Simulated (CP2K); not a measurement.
**C3H7N (SMILES NC1CC1) at PBE/TZV2P-MOLOPT-PBE-GTH (core potential)**

What is the energy change on altering one bond length of C3H7N at PBE/TZV2P-MOLOPT-PBE-GTH (core potential)? 

The results are computed with CP2K 2026.2.

## Step 1: The molecule

C3H7N has 11 atoms, charge 0, and is taken as a singlet. As SMILES, `NC1CC1`. The coordinates come from a PBE0-D4/def2-TZVP relaxation. This is one conformer, not always the lowest.

Bond lengths: N1–C2 1.432 Å, C2–C3 1.495 Å, C2–C4 1.495 Å, C3–C4 1.500 Å, N1–H5 1.012 Å, N1–H6 1.012 Å, C2–H7 1.090 Å, C3–H8 1.083 Å, C3–H9 1.083 Å, C4–H10 1.083 Å, C4–H11 1.083 Å. Some angles: N1–C2–C3 116.9°, N1–C2–C4 116.9°, C3–C2–C4 60.2°, C2–C3–C4 59.9°, C2–C4–C3 59.9°, N1–C2–H7 118.3°, C3–C2–H7 115.8°, C4–C2–H7 115.8°, C2–N1–H5 111.1°, C2–N1–H6 111.1°.

## Step 2: A single-point energy at PBE/TZV2P-MOLOPT-PBE-GTH (core potential)

calc.inp reads:

```
&FORCE_EVAL
    METHOD QS
    &DFT
        BASIS_SET_FILE_NAME BASIS_MOLOPT_UZH
        POTENTIAL_FILE_NAME POTENTIAL_UZH
        CHARGE 0
        MULTIPLICITY 1
        ! Quickstep
        &QS
            METHOD GPW
            EPS_DEFAULT 1.0E-10
        &END
        &MGRID
            CUTOFF 400
            REL_CUTOFF 50
            NGRIDS 4
        &END
        &POISSON
            PERIODIC NONE
            POISSON_SOLVER MULTIPOLE
        &END
        &SCF
            SCF_GUESS ATOMIC
            EPS_SCF 1.0E-06
            MAX_SCF 150
            ADDED_MOS 5
            &DIAGONALIZATION
                ALGORITHM STANDARD
            &END
            &MIXING
                METHOD BROYDEN_MIXING
                ALPHA 0.4
                NBUFFER 4
            &END
        &END
        &XC
            &XC_FUNCTIONAL PBE
            &END
        &END
        ! extra output
        &PRINT
            &MOMENTS
                PERIODIC F
                REFERENCE COM
                MAX_MOMENT 1
            &END
            &MO ON
                ENERGIES T
                OCCUPATION_NUMBERS T
                NDIGITS 6
                &EACH
                    QS_SCF 0
                &END
                ADD_LAST NUMERIC
            &END
            &HIRSHFELD OFF
            &END
        &END
    &END
    ! structure
    &SUBSYS
        &CELL
            ABC [angstrom] 10.2 10 10
            PERIODIC NONE
        &END
        &COORD
            N     -1.141310     0.922600    -0.439310
            C      0.163770     0.489760    -0.037670
            C      0.230400    -0.635790     0.944540
            C      0.595180    -0.868230    -0.491310
            H     -1.116440     1.351080    -1.356220
            H     -1.514170     1.604590     0.209390
            H      0.954840     1.235920     0.042510
            H      1.020850    -0.627310     1.684370
            H     -0.717670    -1.033510     1.283450
            H      1.637360    -1.020160    -0.742340
            H     -0.112810    -1.418930    -1.097410
        &END
        &TOPOLOGY
            &CENTER_COORDINATES
            &END
        &END
        &KIND N
            BASIS_SET TZV2P-MOLOPT-PBE-GTH-q5
            POTENTIAL GTH-PBE-q5
        &END
        &KIND C
            BASIS_SET TZV2P-MOLOPT-PBE-GTH-q4
            POTENTIAL GTH-PBE-q4
        &END
        &KIND H
            BASIS_SET TZV2P-MOLOPT-PBE-GTH-q1
            POTENTIAL GTH-PBE-q1
        &END
    &END
&END
&GLOBAL
    PROJECT_NAME calc
    RUN_TYPE ENERGY
    PRINT_LEVEL MEDIUM
&END
```

Command:

```sh
$ OMP_NUM_THREADS=1 cp2k.psmp -i calc.inp -o calc.out
```

What it wrote:

```text
CP2K| version string:                                       CP2K version 2026.2
[...]
 GLOBAL| Method name                                                        CP2K
[...]
 GLOBAL| Run type                                                         ENERGY
[...]
 DFT| Spin restricted Kohn-Sham (RKS) calculation                            RKS
 DFT| Multiplicity                                                             1
[...]
 DFT| Charge                                                                   0
[...]
 FUNCTIONAL| PBE:
 QS| Method:                                                                 GPW
[...]
 QS| Density cutoff [a.u.]:                                                200.0
[...]
 QS| Relative density cutoff [a.u.]:                                        25.0
[...]
                             - Atoms:                                         11
[...]
                             - Spherical basis functions:                    214
[...]
 Number of electrons:                                                         24
[...]
     1 NoMix/Diag. 0.40E+00    1.3     0.82406387       -30.7523371971 -3.08E+01
[...]
    20 Broy./Diag. 0.40E+00    1.6     0.00000089       -31.1412306030 -1.03E-06
  *** SCF run converged in    20 steps ***
[...]
  Overlap energy of the core charge distribution:               0.00000214536836
  Self energy of the core charge distribution:                -74.68678323767384
  Core Hamiltonian energy:                                     23.56909800639103
  Hartree energy:                                              30.32417395968640
  Exchange-correlation energy:                                -10.34772147679817
  Total energy:                                               -31.14123060302622
[...]
                     Mulliken Population Analysis
 #  Atom  Element  Kind  Atomic population                           Net charge
       1     N        1          5.218934                             -0.218934
       2     C        2          3.536294                              0.463706
       3     C        2          3.870000                              0.130000
       4     C        2          3.869411                              0.130589
       5     H        3          1.049855                             -0.049855
       6     H        3          1.049772                             -0.049772
       7     H        3          1.130579                             -0.130579
       8     H        3          1.077126                             -0.077126
       9     H        3          1.060272                             -0.060272
      10     H        3          1.077475                             -0.077475
      11     H        3          1.060283                             -0.060283
 # Total charge                             24.000000                 -0.000000
[...]
  Dipole moment [Debye]
    X=  0.5365568E+00 Y=  0.1083495E+01 Z= -0.4048860E-01  Total=      1.2097494
 ENERGY| Total FORCE_EVAL ( QS ) energy [hartree]            -31.141230603026223
[...]
```

It took 33 s on 1 thread of Arm Neoverse V1, shared host; peak memory 1.2 GiB.

## Step 3: The distorted shape at the same level

calc.inp reads:

```
&GLOBAL
 PROJECT calc
 RUN_TYPE ENERGY
 PRINT_LEVEL MEDIUM
&END GLOBAL
&FORCE_EVAL
 METHOD QS
 &DFT
  BASIS_SET_FILE_NAME BASIS_MOLOPT_UZH
  POTENTIAL_FILE_NAME POTENTIAL_UZH
  CHARGE 0
  MULTIPLICITY 1
  &QS
   METHOD GPW
   EPS_DEFAULT 1.0E-10
  &END QS
  &MGRID
   CUTOFF 400
   REL_CUTOFF 50
   NGRIDS 4
  &END MGRID
  &POISSON
   PERIODIC NONE
   POISSON_SOLVER MULTIPOLE
  &END POISSON
  &SCF
   SCF_GUESS ATOMIC
   EPS_SCF 1.0E-06
   MAX_SCF 150
   ADDED_MOS 5
   &DIAGONALIZATION
    ALGORITHM STANDARD
   &END DIAGONALIZATION
   &MIXING
    METHOD PULAY_MIXING
    ALPHA 0.2
    NBUFFER 4
   &END MIXING
  &END SCF
  &XC
   &XC_FUNCTIONAL PBE
   &END XC_FUNCTIONAL
  &END XC
  &PRINT
   &MOMENTS
    PERIODIC F
    REFERENCE COM
    MAX_MOMENT 1
   &END MOMENTS
   &MO ON
    ENERGIES T
    OCCUPATION_NUMBERS T
    NDIGITS 6
    &EACH
     QS_SCF 0
    &END EACH
    ADD_LAST NUMERIC
   &END MO
   &HIRSHFELD OFF
   &END HIRSHFELD
  &END PRINT
 &END DFT
 &SUBSYS
  &CELL
   ABC [angstrom] 10.2 10 10
   PERIODIC NONE
  &END CELL
  &COORD
   N     -1.259998     0.810650    -0.451340
   C      0.045082     0.377810    -0.049700
   C      0.111712    -0.747740     0.932510
   C      0.476492    -0.980180    -0.503340
   H     -1.235128     1.239130    -1.368250
   H     -1.632858     1.492640     0.197360
   H      0.954840     1.235920     0.042510
   H      0.902162    -0.739260     1.672340
   H     -0.836358    -1.145460     1.271420
   H      1.518672    -1.132110    -0.754370
   H     -0.231498    -1.530880    -1.109440
  &END COORD
  &TOPOLOGY
   &CENTER_COORDINATES
   &END CENTER_COORDINATES
  &END TOPOLOGY
  &KIND N
   BASIS_SET TZV2P-MOLOPT-PBE-GTH-q5
   POTENTIAL GTH-PBE-q5
  &END KIND
  &KIND C
   BASIS_SET TZV2P-MOLOPT-PBE-GTH-q4
   POTENTIAL GTH-PBE-q4
  &END KIND
  &KIND H
   BASIS_SET TZV2P-MOLOPT-PBE-GTH-q1
   POTENTIAL GTH-PBE-q1
  &END KIND
 &END SUBSYS
&END FORCE_EVAL
```

Command:

```sh
$ OMP_NUM_THREADS=1 cp2k.psmp -i calc.inp -o calc.out
```

What it wrote, cut to the lines that bear on the results:

```text
CP2K| version string:                                       CP2K version 2026.2
[...]
 GLOBAL| Method name                                                        CP2K
[...]
 GLOBAL| Run type                                                         ENERGY
[...]
 DFT| Spin restricted Kohn-Sham (RKS) calculation                            RKS
 DFT| Multiplicity                                                             1
[...]
 DFT| Charge                                                                   0
[...]
 FUNCTIONAL| PBE:
 QS| Method:                                                                 GPW
[...]
 QS| Density cutoff [a.u.]:                                                200.0
[...]
 QS| Relative density cutoff [a.u.]:                                        25.0
[...]
                             - Atoms:                                         11
[...]
                             - Spherical basis functions:                    214
[...]
 Number of electrons:                                                         24
[...]
     1 NoMix/Diag. 0.20E+00    1.3     0.82401863       -30.7337235777 -3.07E+01
[...]
    25 Pulay/Diag. 0.20E+00    1.6     0.00000055       -31.1309872590  1.93E-06
  *** SCF run converged in    25 steps ***
[...]
  Overlap energy of the core charge distribution:               0.00000183015764
  Self energy of the core charge distribution:                -74.68678323767384
  Core Hamiltonian energy:                                     23.42329131634755
  Hartree energy:                                              30.42978967572730
  Exchange-correlation energy:                                -10.29728684356822
  Total energy:                                               -31.13098725900956
[...]
                     Mulliken Population Analysis
 #  Atom  Element  Kind  Atomic population                           Net charge
       1     N        1          5.248981                             -0.248981
       2     C        2          3.513345                              0.486655
       3     C        2          3.885478                              0.114522
       4     C        2          3.884886                              0.115114
[...]
  Dipole moment [Debye]
    X=  0.3466816E+00 Y=  0.9620948E+00 Z= -0.6911503E-01  Total=      1.0249836
 ENERGY| Total FORCE_EVAL ( QS ) energy [hartree]            -31.130987259009558
[...]
```

Run time: 41 s. Hardware: 1 thread of Arm Neoverse V1, shared host; peak memory 1.1 GiB.

## Step 4: Outcome

Level: PBE/TZV2P-MOLOPT-PBE-GTH (core potential).

| quantity | value |
| --- | --- |
| first shape: total energy | -31.14123 Eh |
| first shape: dipole moment | 1.21 D |
| first shape: HOMO energy | -5.43 eV |
| first shape: LUMO energy | 1.02 eV |
| first shape: HOMO–LUMO gap | 6.45 eV |
| distorted shape: total energy | -31.13099 Eh |
| distorted shape: dipole moment | 1.02 D |
| distorted shape: HOMO energy | -5.47 eV |
| distorted shape: LUMO energy | 0.85 eV |
| distorted shape: HOMO–LUMO gap | 6.31 eV |
| energy change with the C2–H7 bond stretched from 1.090 to 1.254 Å | 0.279 eV |

With the C2–H7 bond stretched from 1.090 to 1.254 Å the energy rises by 0.28 eV (6.4 kcal/mol). The first shape isn't relaxed at this level, so the change isn't measured from a minimum.
